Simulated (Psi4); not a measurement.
# PBE0/6-31G(d) (spherical functions) run of C3H4O2 (methylglyoxal)

Aim: the energy change on altering one bond length of C3H4O2 (methylglyoxal) at PBE0/6-31G* (spherical functions), from 2 runs. 

The calculation is run with Psi4 1.11.

1 further run of the same task is left out (it didn't finish). Runs told in other sessions of the task aren't counted.

## 1. The structure to begin with

C3H4O2: 9 atoms, total charge 0, spin state singlet. As SMILES, `CC(=O)C=O`. Geometry: relaxed at PBE0-D4/def2-TZVP. This is one conformer, not always the lowest.

Bond lengths: C1–C2 1.491 Å, C2–O3 1.205 Å, C2–C4 1.530 Å, C4–O5 1.197 Å, C1–H6 1.093 Å, C1–H7 1.088 Å, C1–H8 1.093 Å, C4–H9 1.109 Å. Some angles: C1–C2–O3 125.3°, C1–C2–C4 117.2°, O3–C2–C4 117.5°, C2–C4–O5 123.3°, C2–C1–H6 109.8°, C2–C1–H7 110.1°, C2–C1–H8 109.7°, C2–C4–H9 113.2°, O5–C4–H9 123.5°, H6–C1–H7 110.6°.

## 2. The energy at PBE0/6-31G(d) (spherical functions)

Input file job.in:

```
memory 2200 mb

molecule molecule1 {
  0 1
  C     -0.026940    -0.969690    -0.648570
  C      0.468890    -0.038440     0.405630
  O      1.407850    -0.244660     1.131550
  C     -0.277070     1.286110     0.575670
  O     -1.223590     1.597530    -0.088290
  H     -1.078370    -1.207630    -0.467720
  H      0.574650    -1.875840    -0.660340
  H      0.007560    -0.474410    -1.622670
  H      0.147010     1.927040     1.374730
  symmetry c1
  no_reorient
  no_com
}

set {
  reference            rks
  puream               true
  e_convergence        1e-09
  d_convergence        1e-08
  scf_type             pk
  dft_radial_points    99
  dft_spherical_points 590
}

energy_value, wavefunction = energy('pbe0/6-31G*', return_wfn=True)
oeprop(wavefunction, 'DIPOLE', 'QUADRUPOLE', 'MULLIKEN_CHARGES', title='PBE0')
```

Started as:

```sh
psi4 -i job.in -o job.out -n 1
```

job.out:

```text
[...]
  Running in c1 symmetry.
[...]
  Nuclear repulsion =  160.594026032658036
[...]
  Multiplicity = 1
[...]
  Nalpha       = 19
  Nbeta        = 19
[...]
    Number of basis functions: 78
[...]
   @RKS iter   1:  -266.63075614954050   -4.35997e-01   8.95330e-03 DIIS/ADIIS
[...]
   @RKS iter  12:  -266.84333965883258   -1.64846e-12   2.48464e-09 DIIS
[...]
    Orbital Energies [Eh]
    ---------------------
    Doubly Occupied:
       1A    -19.255391     2A    -19.243606     3A    -10.338425
       4A    -10.335330     5A    -10.239880     6A     -1.115254
       7A     -1.097953     8A     -0.792772     9A     -0.696121
      10A     -0.570149    11A     -0.512245    12A     -0.494263
      13A     -0.483330    14A     -0.453323    15A     -0.424635
      16A     -0.424407    17A     -0.389090    18A     -0.333219
      19A     -0.264689
[...]
  @RKS Final Energy:  -266.84333965883258
   => Energetics <=
    Nuclear Repulsion Energy =            160.5940260326580358
    One-Electron Energy =                -681.1868607860635620
    Two-Electron Energy =                 280.0225917749822884
    DFT Exchange-Correlation Energy =     -26.2730966804093455
    Empirical Dispersion Energy =           0.0000000000000000
    VV10 Nonlocal Energy =                  0.0000000000000000
    Total Energy =                       -266.8433396588326332
[...]
 Multipole Moments:
 ------------------------------------------------------------------------------------
     Multipole            Electronic (a.u.)      Nuclear  (a.u.)        Total (a.u.)
 ------------------------------------------------------------------------------------
 L = 1.  Multiply by 2.5417464519 to convert [e a0] to [Debye]
 Dipole X            :         -4.1039574            3.9952779           -0.1086795
 Dipole Y            :        -20.7733415           20.5224257           -0.2509158
 Dipole Z            :        -17.2086043           16.9441537           -0.2644506
 Magnitude           :                                                    0.3803999
 L = 2.  Multiply by 1.3450342976 to convert [e a0^2] to [Debye ang]
 Quadrupole XX       :       -135.8987951          111.1765141          -24.7222810
 Quadrupole XY       :         74.0963760          -71.3454524            2.7509236
[...]
  Mulliken Charges: (a.u.)
   Center  Symbol    Alpha    Beta     Spin     Total
       1     C     3.31038  3.31038  0.00000 -0.62076
       2     C     2.81570  2.81570  0.00000  0.36860
       3     O     4.19228  4.19228  0.00000 -0.38457
       4     C     2.92145  2.92145  0.00000  0.15710
       5     O     4.17059  4.17059  0.00000 -0.34117
       6     H     0.39021  0.39021  0.00000  0.21958
       7     H     0.39158  0.39158  0.00000  0.21683
       8     H     0.39018  0.39018  0.00000  0.21965
       9     H     0.41763  0.41763  0.00000  0.16474
   Total alpha = 19.00000, Total beta = 19.00000, Total charge = -0.00000
[...]
```

Run time: 12 s. Hardware: 1 thread of AMD EPYC 9R45 (Zen 5), shared host; peak memory 1.3 GiB.

## 3. The distorted shape: energy and forces at PBE0/6-31G(d) (spherical functions)

Input file job.dat:

```
memory 2200 MB

molecule {
  0 1
  C
  C 1 1.491446
  O 2 1.20463 1 125.32286
  C 2 1.529641 3 117.4754 1 -179.94701
  O 4 1.197383 2 123.30322 3 -179.95449
  H 1 1.093082 2 109.80094 3 122.89595
  H 1 1.6316 6 110.63693 2 121.75011
  H 1 1.093327 6 106.04361 2 -118.39683
  H 4 1.108662 5 123.48205 2 -179.99386
  symmetry c1
  no_reorient
  no_com
}

set {
  basis 6-31G*
  reference rks
  puream true
  e_convergence 1e-09
  d_convergence 1e-08
  scf_type pk
  dft_radial_points 99
  dft_spherical_points 590
}

e_tot, wfn = gradient('pbe0', return_wfn=True)
oeprop(wfn, 'MULLIKEN_CHARGES', 'LOWDIN_CHARGES', 'MAYER_INDICES')
```

Started as:

```sh
psi4 -i job.dat -o job.out -n 1
```

job.out (excerpt; [...] marks lines left out):

```text
[...]
  Running in c1 symmetry.
[...]
  Nuclear repulsion =  158.852326197598444
[...]
  Multiplicity = 1
[...]
  Nalpha       = 19
  Nbeta        = 19
[...]
    Number of basis functions: 78
[...]
   @RKS iter   1:  -266.53006193099696   -5.12171e-01   9.00728e-03 ADIIS/DIIS
[...]
   @RKS iter  12:  -266.76458612900433   -5.74119e-12   5.94040e-09 DIIS
[...]
  @RKS Final Energy:  -266.76458612900433
   => Energetics <=
    Nuclear Repulsion Energy =            158.8523261975984440
    One-Electron Energy =                -677.6182622100704975
    Two-Electron Energy =                 278.1710709320129808
    DFT Exchange-Correlation Energy =     -26.1697210485452949
    Empirical Dispersion Energy =           0.0000000000000000
    VV10 Nonlocal Energy =                  0.0000000000000000
    Total Energy =                       -266.7645861290043285
[...]
 Multipole Moments:
 ------------------------------------------------------------------------------------
     Multipole            Electronic (a.u.)      Nuclear  (a.u.)        Total (a.u.)
 ------------------------------------------------------------------------------------
 L = 1.  Multiply by 2.5417464519 to convert [e a0] to [Debye]
 Dipole X            :          0.0052695           -0.0015116            0.0037580
 Dipole Y            :          1.3808437           -1.2876838            0.0931599
 Dipole Z            :          3.3942799           -3.6844872           -0.2902073
 Magnitude           :                                                    0.3048166
[...]
  -Total Gradient:
     Atom            X                  Y                   Z
    ------   -----------------  -----------------  -----------------
       1        0.000959966154     0.066994365131     0.025855527767
       2        0.000187331613     0.006655627815     0.005990480470
       3       -0.000021622535     0.007839201072    -0.009669939238
       4       -0.000029402513     0.008591796392    -0.003895237145
       5        0.000018773165    -0.013043879693     0.006849724547
       6        0.003112512022     0.006514479442     0.004445901492
       7       -0.001346385621    -0.091464734593    -0.033321847623
       8       -0.002876533905     0.006651657745     0.004464618276
       9       -0.000004434471     0.001252361835    -0.000720294870
[...]
  Mulliken Charges: (a.u.)
   Center  Symbol    Alpha    Beta     Spin     Total
[...]
```

Wall time 15 s (1 thread of AMD EPYC 9R45 (Zen 5), shared host); peak memory 1.3 GiB.

## 4. Summary of results

At PBE0/6-31G* (spherical functions):

```
                                                         quantity          value
                                        first shape: total energy  -266.84334 Eh
                                       first shape: dipole moment         0.97 D
                                         first shape: HOMO energy       -7.20 eV
                                         first shape: LUMO energy       -2.41 eV
                                       first shape: HOMO–LUMO gap        4.79 eV
                                    distorted shape: total energy  -266.76459 Eh
                                   distorted shape: dipole moment         0.77 D
                                     distorted shape: HOMO energy       -7.30 eV
                                     distorted shape: LUMO energy       -2.51 eV
                                   distorted shape: HOMO–LUMO gap        4.80 eV
                        distorted shape: largest force on an atom     5.006 eV/Å
energy change with the C1–H7 bond stretched from 1.088 to 1.632 Å       2.143 eV
```

**Reading.** With the C1–H7 bond stretched from 1.088 to 1.632 Å the energy rises by 2.14 eV (207 kJ/mol). The first shape isn't relaxed at this level, so the change isn't measured from a minimum. Mulliken charges (distorted shape) run from -0.53 on C1 to +0.38 on C2; they depend strongly on the basis.
